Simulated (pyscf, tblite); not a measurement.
## Routes from digermane (H₃Ge–GeH₃)

Candidate steps break at most two bonds and form at most two. Each was searched with GFN2-xTB (tblite) first. Optimised with ωB97X-D3(BJ)/def2-SVP in PySCF. Energies: ωB97M-D3(BJ)/def2-TZVP, kcal/mol, from the reactant's lowest minimum found, singlet surface; ΔG‡ with ideal gas, 1 atm, RRHO with modes under 100 cm⁻¹ raised to 100, one conformer, R ln 2 for chiral ones without a mode under 150 cm⁻¹.

```tsv
products	type	ΔE‡	ΔE	ΔG‡ 298 K	ΔG‡ 900 K	ν‡ (cm⁻¹)
GeH₄ + GeH₂ [singlet]	1,1-elimination	43.4	+44.2	–	–	492i
H₂Ge=GeH₂ + H₂	elimination	75.1	+45.2	72.1	71.8	745i
```

A dash marks a saddle under its separated products, where this table gives no free-energy barrier. Row 1: On the product side the descent ends in an adduct with a Ge–Ge contact, 10.9 kcal/mol under the separated species and 4.3 kcal/mol under the saddle at ωB97X-D3(BJ)/def2-TZVP. 

Candidates for which no direct saddle was found, with how the search ended (this doesn't prove that none exists):
- :HGe–GeH₃ + H₂: search ended on a saddle between other species

Plain bond fissions and candidates not yet searched are not listed, and one of them may be faster. Each barrier is that of the saddle found; lower ones may exist. Elements up to Kr have no core potential and no relativistic terms here.
